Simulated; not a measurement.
Geometry (Å), basis def2-QZVPPD:
```xyz
5

C      0.00000     0.00000     0.00000
H     -0.91736    -0.13146    -0.63017
H      0.19015     1.06909    -0.27719
H     -0.34859    -0.62709     0.86092
H      1.07580    -0.31054     0.04643
```

Output of a run of the program:

```
WARN dft: RAYON_NUM_THREADS=1 ignored (pool sized by the plan → 1); use --threads N
Functional definition: HF
integrals: 0.09 GiB planned
147 factors; integrals over basis functions are off by at most 1.8e0 eV
417 factors; integrals over basis functions are off by at most 4.6e-1 eV
mean field: 0.36 GiB planned
mean field evaluation 1: about -1080.6994 eV, gradient 2.0e1 eV
mean field evaluation 2: about -1082.2232 eV, gradient 5.8e0 eV
mean field evaluation 4: about -1082.3912 eV, gradient 3.7e-1 eV
mean field evaluation 8: about -1082.3941 eV, gradient 2.2e-6 eV
mean field -1082.39411912 eV, -39.7772502046 hartree, gradient 2.2e-6 eV, S^2 0.758709; 0 other end points of the search recorded, 0 dependent functions left out
1 core orbitals not correlated
reference -1082.39411912 eV, -39.7772502046 hartree; 4, 3 occupied and 190, 191 virtual orbitals, 417 factors
second order -4.74515136 eV of doubles, -0.00000000 eV of singles
Total energy: -1087.13927048 eV, -39.9516313006 hartree
```

Task: Write an input that produces this run.

Result: Several could match; the one computed here: 
```yaml
crystal:
  periodic: [false, false, false]
  atoms:
    - {symbol: C, position_ang: [0.00000000, 0.00000000, 0.00000000]}
    - {symbol: H, position_ang: [-0.91735784, -0.13145752, -0.63016769]}
    - {symbol: H, position_ang: [0.19015165, 1.06908770, -0.27718520]}
    - {symbol: H, position_ang: [-0.34859334, -0.62708691, 0.86091956]}
    - {symbol: H, position_ang: [1.07579953, -0.31054327, 0.04643333]}
basis:
  gaussian:
    orbitals: def2-QZVPPD.json
    fitting: {mean_field: def2-universal-jkfit, correlation: def2-QZVPPD-RIFIT.json}
total_charge: 1
magnetization: {spin_polarized: true, initial_magnetization: 1}
correlation: {method: mp2, electrons: outside_noble_gas}
``` A basis named .json is the Basis Set Exchange file of that set.

Keys are those of the program.
